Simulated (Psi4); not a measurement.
# One shape, several levels: singlet C2H3NO

We compute a comparison of 3 runs (HF/3-21G, B3LYP/6-31G*, HSE06/aug-cc-pVDZ) of singlet C2H3NO. 

The results are computed with Psi4 1.11.

## (1) The molecule

C2H3NO: 7 atoms, total charge 0, spin state singlet. SMILES of the parent species: `CC([N])=O`. The coordinates come from a GFN2-xTB relaxation. That shape belongs to the parent species and isn't relaxed for this state.

Bond lengths: C1–C2 1.563 Å, C2–N3 1.268 Å, C2–O4 1.226 Å, C1–H5 1.087 Å, C1–H6 1.086 Å, C1–H7 1.085 Å. Angles: C1–C2–N3 112.1°, C1–C2–O4 119.1°, N3–C2–O4 128.7°, C2–C1–H5 106.8°, C2–C1–H6 106.8°, C2–C1–H7 109.8°, H5–C1–H6 110.8°, H5–C1–H7 111.2°, H6–C1–H7 111.3°.

## (2) Energy and gradient at HF/3-21G (run 1)

job.dat reads:

```
memory 1600 MB

molecule m {
  0 1
  C     -0.129650     0.653420    -0.142570
  C      0.148410    -0.849990     0.180090
  N      1.341430    -1.043870     0.562870
  O     -0.755510    -1.666980     0.042680
  H     -0.444960     0.698140    -1.181490
  H     -0.930660     0.973000     0.518260
  H      0.770940     1.236280     0.020160
  symmetry c1
  no_reorient
  no_com
}

set globals {
  basis 3-21G
  puream true
  e_convergence 1e-09
  d_convergence 1e-08
  scf_type pk
}

e = gradient('hf')
```

Started as:

```console
$ psi4 -i job.dat -o job.out -n 1
```

job.out:

```text
Psi4 1.11 release

gradient() will perform analytic gradient computation.

   => Loading Basis Set <=

    Name: 3-21G
    Role: ORBITAL
    Keyword: BASIS

         ---------------------------------------------------------
                                   SCF
                              RHF Reference
                        1 Threads,   1525 MiB Core
         ---------------------------------------------------------

  ==> Geometry <==

    Molecular point group: c1
    Full point group: C1

[... 96 lines left out ...]
   @RHF iter   5:  -205.48958143819269   -1.01272e-03   2.82467e-04 DIIS/ADIIS
[... 6 lines left out ...]
   @RHF iter  12:  -205.49020254939200   -3.51554e-09   2.29408e-07 DIIS
[... 33 lines left out ...]
  @RHF Final Energy:  -205.49020254958759
[... 23 lines left out ...]
 Dipole Z            :         -7.4029555            7.3011081           -0.1018475
[... 48 lines left out ...]
  -Total Gradient:
     Atom            X                  Y                   Z
    ------   -----------------  -----------------  -----------------
       1       -0.024270813073     0.001170016080    -0.007313516193
       2        0.066178361367    -0.003708900735     0.020483589909
       3       -0.047261566591    -0.006771977468    -0.012955402190
       4        0.005274522812     0.012628896964    -0.000603373119
       5       -0.002355089680     0.001863390990    -0.005274858017
       6       -0.004478831244     0.002862830493     0.002454480664
       7        0.006913416409    -0.008044256323     0.003209078945

	total time  =          0 seconds =       0.00 minutes

    Psi4 run time: 0:00:00.72
```

Wall time 1.6 s (1 thread of Intel Xeon 6975P-C (Granite Rapids), shared host); peak memory 0.18 GiB.

## (3) The energy at B3LYP/6-31G(d) (spherical functions) (run 2)

calc.in reads:

```
memory 1600 MB

molecule {
  0 1
  C
  C 1 1.562584
  N 2 1.267835 1 112.14316
  O 2 1.226143 3 128.72954 1 179.90374
  H 1 1.086635 2 106.7775 4 -58.72883
  H 1 1.086483 5 110.82329 2 -115.92304
  H 1 1.08502 6 111.26628 5 124.31747
  symmetry c1
}

set globals {
  basis                6-31G*
  puream               true
  e_convergence        1e-09
  d_convergence        1e-08
  scf_type             pk
  dft_radial_points    99
  dft_spherical_points 590
}

energy_value, wavefunction = energy('b3lyp', return_wfn=True)
oeprop(wavefunction, 'LOWDIN_CHARGES', 'DIPOLE', 'MULLIKEN_CHARGES', title='B3LYP')
```

Started as:

```console
$ psi4 calc.in calc.out -n 1
```

calc.out:

```text
Psi4 1.11 release

   => Loading Basis Set <=

    Name: 6-31G*
    Role: ORBITAL
    Keyword: BASIS

         ---------------------------------------------------------
                                   SCF
                              RKS Reference
                        1 Threads,   1525 MiB Core
         ---------------------------------------------------------

  ==> Geometry <==

    Molecular point group: c1
    Full point group: C1

    Geometry (in Angstrom), charge = 0, multiplicity = 1:

[... 141 lines left out ...]
                        Total Energy        Delta E     RMS |[F,P]|
[... 8 lines left out ...]
   @RKS iter   7:  -207.83564395733316   -1.19367e-04   1.18280e-04 DIIS/ADIIS
[... 7 lines left out ...]
   @RKS iter  15:  -207.83567640595746   -2.55795e-13   5.33485e-09 DIIS
[... 40 lines left out ...]
    Empirical Dispersion Energy =           0.0000000000000000
[... 38 lines left out ...]
 Dipole Z            :          3.7970257           -4.9184692           -1.1214435
[... 13 lines left out ...]
   Total alpha = 15.00000, Total beta = 15.00000, Total charge =  0.00000

  Lowdin Charges: (a.u.)
   Center  Symbol    Alpha    Beta     Spin     Total
       1     C     3.17830  3.17830  0.00000 -0.35659
       2     C     2.99410  2.99410  0.00000  0.01179
       3     N     3.45138  3.45138  0.00000  0.09723
       4     O     4.12199  4.12199  0.00000 -0.24398
       5     H     0.41435  0.41435  0.00000  0.17129
       6     H     0.41447  0.41447  0.00000  0.17107
       7     H     0.42541  0.42541  0.00000  0.14918

  Total alpha = 15.00000, Total beta = 15.00000, Total charge =  0.00000

    Psi4 run time: 0:00:08.27
```

It took 9.3 s on 1 thread of Intel Xeon 6975P-C (Granite Rapids), shared host; peak memory 0.9 GiB.

## (4) Energy and forces at HSE06/aug-cc-pVDZ (run 3)

input.inp reads:

```
memory 1.6 GB

molecule {
  0 1
  C     -0.129650     0.653420    -0.142570
  C      0.148410    -0.849990     0.180090
  N      1.341430    -1.043870     0.562870
  O     -0.755510    -1.666980     0.042680
  H     -0.444960     0.698140    -1.181490
  H     -0.930660     0.973000     0.518260
  H      0.770940     1.236280     0.020160
  symmetry c1
}

set globals {
  basis aug-cc-pVDZ
  reference rks
  puream true
  e_convergence 1e-09
  d_convergence 1e-08
  scf_type pk
  dft_radial_points 99
  dft_spherical_points 590
}

E, wfn = gradient('hse06', return_wfn=True)
oeprop(wfn, 'MULLIKEN_CHARGES', 'WIBERG_LOWDIN_INDICES', 'DIPOLE', title='HSE06')
```

Started as:

```console
$ psi4 input.inp input.out -n 1
```

input.out:

```text
Psi4 1.11 release

gradient() will perform analytic gradient computation.

   => Loading Basis Set <=

    Name: AUG-CC-PVDZ
    Role: ORBITAL
    Keyword: BASIS

         ---------------------------------------------------------
                                   SCF
                              RKS Reference
                        1 Threads,   1525 MiB Core
         ---------------------------------------------------------

  ==> Geometry <==

    Molecular point group: c1
    Full point group: C1

[... 148 lines left out ...]
                        Total Energy        Delta E     RMS |[F,P]|
[... 8 lines left out ...]
   @RKS iter   7:  -207.65050574173617   -1.93972e-04   5.15400e-05 DIIS
[... 7 lines left out ...]
  Energy and wave function converged.
[... 40 lines left out ...]
    VV10 Nonlocal Energy =                  0.0000000000000000
[... 145 lines left out ...]
 Dipole Z            :          0.8837390           -1.0172295           -0.1334905
[... 29 lines left out ...]
                 6                   7

    1     0.86409243422911     0.89890621769049
    2     0.19099116330736     0.18261980685333
    3     0.04165572591049     0.06451553953916
    4     0.03628625103059     0.02671946731429
    5     0.14985243222657     0.15283859973536
    6     0.00000000000000     0.15281315739699
    7     0.15281315739699     0.00000000000000

  Atomic Valences:

 #  #
 Irrep: 1
      1:    4.452519155377402
      2:    6.721899131873815
      3:    3.465502334163717
      4:    3.614353463048764
      5:    1.435384207256039
      6:    1.435691164101117
      7:    1.478412788529619

    Psi4 run time: 0:00:53.63
```

Run time: 55 s. Hardware: 1 thread of Intel Xeon 6975P-C (Granite Rapids), shared host; peak memory 0.94 GiB.

## (5) Overview of the runs

```
run                               level      task  energy (Eh)  dipole moment (D)  HOMO energy (eV)  LUMO energy (eV)  wall time
  1                            HF/3-21G  gradient  -205.490203               3.40            -11.47              0.12      1.6 s
  2  B3LYP/6-31G* (spherical functions)    energy  -207.835676               3.02             -7.31             -5.55      9.3 s
  3                   HSE06/aug-cc-pVDZ  gradient  -207.650525               3.36             -7.52             -6.06       55 s
```

## (6) What came out

| quantity | value |
| --- | --- |
| run 3: total energy | -207.65053 Eh |
| run 3: dipole moment | 3.36 D |
| run 3: HOMO energy | -7.52 eV |
| run 3: LUMO energy | -6.06 eV |
| run 3: HOMO–LUMO gap | 1.46 eV |
| run 3: largest force on an atom | 1.790 eV/Å |

**Reading.** The dipole moment runs from 3.02 D (B3LYP/6-31G*) to 3.40 D (HF/3-21G). The HOMO–LUMO gap runs from 1.46 eV (HSE06/aug-cc-pVDZ) to 11.59 eV (HF/3-21G). Totals of different functionals can't be ranked against each other. All runs together took 66 s, the longest 55 s.
